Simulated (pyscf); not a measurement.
`[CH3][CH2][ZnH]` + `[SH2]` → `[CH3][CH2][Zn][SH]` + `[H][H]`, a four-centre exchange (singlet surface; H–Zn, H–S broken, S–Zn, H–H formed). Single points on ωB97X-D3(BJ)/def2-SVP structures (PySCF, gas phase). Energies in kcal/mol from the separated reactants.

Small-basis levels: PySCF, no dispersion term, spherical d functions. 

**Question.** Quick HF/3-21G single points give ΔE‡ = 18.2 kcal/mol and ΔE = -29.1 kcal/mol. What does ωB97M-D3(BJ)/def2-TZVP give, and how far is the quick result from it?

**Answer.** ωB97M-D3(BJ)/def2-TZVP gives ΔE‡ = 16.2 kcal/mol and ΔE = -18.7 kcal/mol. HF/3-21G lies 2.0 kcal/mol over it in the barrier and 10.4 kcal/mol under it in the reaction energy, so on this step it does not hold to within 3.0 kcal/mol. ωB97M-D3(BJ)/def2-TZVP has limits of its own. On the reactant side the descent ends in a complex, 6.9 kcal/mol under the separated species and 20.2 kcal/mol under the saddle at ωB97X-D3(BJ)/def2-TZVP. At ωB97X-D3(BJ) the barrier from the zero used here is 13.3 kcal/mol. This is the saddle that the search found; another between the same sides may lie lower. In the def2 sets elements up to Kr have no core potential.
